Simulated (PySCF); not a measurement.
**One shape, several levels: C3H4NO (SMILES [CH2]/N=C/C=O)**

We compute a comparison of 4 runs (UHF/STO-3G, UHF/3-21G, UHF/def2-SVP, UB3LYP/6-31G*) of C3H4NO. Input form: a Python script.

Program for the calculation: PySCF 2.14.0.

## (1) The molecule

C3H4NO: 9 atoms, total charge 0, spin state doublet. As SMILES, `[CH2]/N=C/C=O`. The coordinates come from a GFN2-xTB relaxation. This is one conformer, not always the lowest.

Bond lengths: C1–N2 1.265 Å, N2–C3 1.305 Å, C3–C4 1.435 Å, C4–O5 1.217 Å, C1–H6 1.088 Å, C1–H7 1.079 Å, C3–H8 1.087 Å, C4–H9 1.105 Å. Angles: C1–N2–C3 137.2°, N2–C3–C4 120.7°, C3–C4–O5 124.6°, N2–C1–H6 123.7°, N2–C1–H7 118.3°, N2–C3–H8 121.2°, C4–C3–H8 117.8°, C3–C4–H9 114.1°, O5–C4–H9 121.3°, H6–C1–H7 117.9°.

## (2) Energy and forces at UHF/STO-3G (run 1)

Input file input.py:

```python
# [CH2]/N=C/C=O
import pyscf.grad
from pyscf import gto

system = gto.M(
    atom='''
C        0.666870       0.841970      -1.501950
N        0.107660       0.030580      -0.709240
C        0.174520      -0.268250       0.559480
C       -0.970160      -0.789910       1.249450
O       -0.985580      -1.103420       2.424910
H        1.221470       1.718730      -1.175240
H        0.538900       0.691180      -2.562530
H        1.120540      -0.242810       1.095160
H       -1.874220      -0.878080       0.619960
''',
    verbose=3,
    basis='sto-3g',
    max_memory=1860,
    spin=1,
)

mf = system.UHF()
mf.conv_tol = 1e-10
mf.kernel()
if not mf.converged:
    mf = mf.newton().run(mf.mo_coeff, mf.mo_occ)

etot = mf.e_tot
print(f'total energy: {etot:.8f} hartree')
grad = mf.Gradients().kernel()
dip = mf.dip_moment()
pop, q = mf.mulliken_pop()
```

Launch:

```bash
$ OMP_NUM_THREADS=1 python input.py
```

Standard output:

```text
converged SCF energy = -242.015124244829  <S^2> = 1.3171511  2S+1 = 2.5037181
total energy: -242.01512424 hartree
--------------- UHF gradients ---------------
         x                y                z
0 C    -0.0432575278    -0.0568945844     0.0316059551
1 N     0.0673349610     0.0538971602     0.0442446344
2 C    -0.0381509134     0.0040058521    -0.0723237065
[... 5 lines of this table left out ...]
8 H    -0.0027213716    -0.0010052058    -0.0025864806
----------------------------------------------
Dipole moment(X, Y, Z, Debye):  1.05172,  1.17817, -1.08140
 ** Mulliken pop       alpha | beta **
pop of  0 C 1s        0.99662 | 0.99648
pop of  0 C 2s        0.61054 | 0.51172
pop of  0 C 2px       0.71803 | 0.23468
[... 26 lines of this table left out ...]
In total            19.00000 | 18.00000
 ** Mulliken atomic charges   ( Nelec_alpha | Nelec_beta ) **
charge of  0C =      0.01260  (     3.41991      2.56749 )
charge of  1N =     -0.25870  (     3.32145      3.93726 )
charge of  2C =      0.04741  (     3.44164      2.51095 )
[... 5 lines of this table left out ...]
charge of  8H =      0.05572  (     0.49623      0.44805 )
```

It took 1.6 s on 1 thread of Arm Neoverse V1, shared host; peak memory 0.12 GiB.

## (3) Energy and forces at UHF/3-21G (run 2)

Input file start.xyz:

```xyz
9
C3H4NO
C      0.666870     0.841970    -1.501950
N      0.107660     0.030580    -0.709240
C      0.174520    -0.268250     0.559480
C     -0.970160    -0.789910     1.249450
O     -0.985580    -1.103420     2.424910
H      1.221470     1.718730    -1.175240
H      0.538900     0.691180    -2.562530
H      1.120540    -0.242810     1.095160
H     -1.874220    -0.878080     0.619960
```

Input file run.py:

```python
# [CH2]/N=C/C=O
from pyscf import gto

molecule = gto.Mole()
molecule.atom = 'start.xyz'
molecule.basis = '3-21g'
molecule.max_memory = 1860
molecule.spin = 1
molecule.verbose = 4
molecule.build()

mf = molecule.UHF()
mf.conv_tol = 1e-10
mf.kernel()
if not mf.converged:
    mf = mf.newton().run(mf.mo_coeff, mf.mo_occ)

energy = mf.e_tot
print('E(%s) = %.9f' % ('HF', energy))
grad = mf.nuc_grad_method().kernel()
mf.analyze()
```

Launch:

```bash
$ OMP_NUM_THREADS=1 python run.py
```

Standard output:

```text
PySCF version 2.14.0

[... 151 lines left out ...]
Total Energy =                        -243.794531334092483
[... 2 lines left out ...]
Two-electron Energy =                  233.432548268561931
[... 5 lines left out ...]
MO #1   energy= -20.4913332264233  | -20.4689607053257  occ= 1 | 1
[... 3 lines left out ...]
MO #53  energy= 3.51974168260761   | 3.54692732741305   occ= 0 | 0
[... 81 lines left out ...]
Dipole moment(X, Y, Z, Debye):  1.58652,  1.84570, -2.39441
```

It took 2 s on 1 thread of Arm Neoverse V1, shared host; peak memory 0.13 GiB.

## (4) Energy and forces at UHF/def2-SVP (run 3)

Input file input.py:

```python
from pyscf import gto, scf

molecule = gto.M(
    atom=[
    ('C', (0.666870, 0.841970, -1.501950)),
    ('N', (0.107660, 0.030580, -0.709240)),
    ('C', (0.174520, -0.268250, 0.559480)),
    ('C', (-0.970160, -0.789910, 1.249450)),
    ('O', (-0.985580, -1.103420, 2.424910)),
    ('H', (1.221470, 1.718730, -1.175240)),
    ('H', (0.538900, 0.691180, -2.562530)),
    ('H', (1.120540, -0.242810, 1.095160)),
    ('H', (-1.874220, -0.878080, 0.619960)),
],
    max_memory=1860,
    charge=0,
    basis='def2-svp',
    spin=1,
    verbose=4,
)

calc0 = scf.UHF(molecule)
calc0.conv_tol = 1e-10
calc0.kernel()
if not calc0.converged:
    calc0 = calc0.newton().run(calc0.mo_coeff, calc0.mo_occ)

energy = calc0.e_tot
print('Final energy', energy)
grad = calc0.nuc_grad_method().kernel()
calc0.analyze()
```

Launch:

```bash
$ OMP_NUM_THREADS=1 python input.py
```

Standard output:

```text
PySCF version 2.14.0

[... 151 lines left out ...]
Total Energy =                        -244.989059377413071
[... 2 lines left out ...]
Two-electron Energy =                  234.030203548744339
[... 5 lines left out ...]
MO #1   energy= -20.576090986985   | -20.5537033034534  occ= 1 | 1
[... 3 lines left out ...]
MO #90  energy= 4.01984534069337   | 4.03381698570789   occ= 0 | 0
[... 118 lines left out ...]
Dipole moment(X, Y, Z, Debye):  1.55730,  1.86211, -2.76957
```

Run time: 7.5 s. Hardware: 1 thread of Arm Neoverse V1, shared host; peak memory 0.18 GiB.

## (5) Energy and gradient at UB3LYP/6-31G(d) (Cartesian functions) (run 4)

Input file mol.xyz:

```xyz
9

C      0.666870     0.841970    -1.501950
N      0.107660     0.030580    -0.709240
C      0.174520    -0.268250     0.559480
C     -0.970160    -0.789910     1.249450
O     -0.985580    -1.103420     2.424910
H      1.221470     1.718730    -1.175240
H      0.538900     0.691180    -2.562530
H      1.120540    -0.242810     1.095160
H     -1.874220    -0.878080     0.619960
```

Input file run.py:

```python
from pyscf import gto, dft

molecule = gto.M(
    atom='mol.xyz',
    cart=True,
    max_memory=1860,
    basis='6-31g*',
    verbose=4,
    spin=1,
)

mf = dft.UKS(molecule)
mf.xc = 'b3lyp'
mf.conv_tol = 1e-10
mf.grids.level = 5
mf.kernel()
if not mf.converged:
    mf = mf.newton().run(mf.mo_coeff, mf.mo_occ)

e_final = mf.e_tot
print(f'total energy: {e_final:.8f} hartree')
grad = mf.nuc_grad_method().kernel()
dip = mf.dip_moment()
pop, q = mf.mulliken_pop()
```

Launch:

```bash
$ OMP_NUM_THREADS=1 python run.py
```

Standard output:

```text
PySCF version 2.14.0

[... 59 lines left out ...]
WARN: HOMO -0.208950512858318 >= LUMO -0.208950512858319
[... 70 lines left out ...]
converged SCF energy = -246.616381576858  <S^2> = 0.76533537  2S+1 = 2.015277
total energy: -246.61638158 hartree
[... 12 lines left out ...]
Dipole moment(X, Y, Z, Debye):  1.72660,  1.96081, -3.19903
[... 11 lines left out ...]
charge of  8H =      0.10554  (     0.44791      0.44655 )
```

Wall time 64 s (1 thread of Arm Neoverse V1, shared host); peak memory 0.85 GiB.

## (6) Overview of the runs

```
run                                level  Cartesian functions  integration grid  energy (Eh)  dipole moment (D)  HOMO energy (eV)  LUMO energy (eV)  wall time
  1                           UHF/STO-3G                   no                 –  -242.015124               1.91             -7.31              6.24      1.6 s
  2                            UHF/3-21G                   no                 –  -243.794531               3.41             -9.07              2.14        2 s
  3                         UHF/def2-SVP                   no                 –  -244.989059               3.68             -9.25              1.74      7.5 s
  4  UB3LYP/6-31G* (Cartesian functions)                  yes                 5  -246.616382               4.13             -5.73             -3.18       64 s
```

## (7) Outcome

| quantity | value |
| --- | --- |
| run 4: total energy | -246.61638 Eh |
| run 4: dipole moment | 4.13 D |
| run 4: HOMO energy (highest over α and β) | -5.73 eV |
| run 4: LUMO energy (lowest over α and β) | -3.18 eV |
| run 4: ⟨S²⟩ | 0.765 |
| run 4: largest force on an atom | 1.287 eV/Å |

In words: The dipole moment (its size) runs from 1.91 D (UHF/STO-3G) to 4.13 D (UB3LYP/6-31G*). The two ends differ in method and basis. In run 1 the basis is minimal, so the values are rough. Spin contamination of the reference: run 1 ⟨S²⟩ = 1.32, run 2 ⟨S²⟩ = 1.12, run 3 ⟨S²⟩ = 1.07. All runs together took 75 s, the longest 64 s.
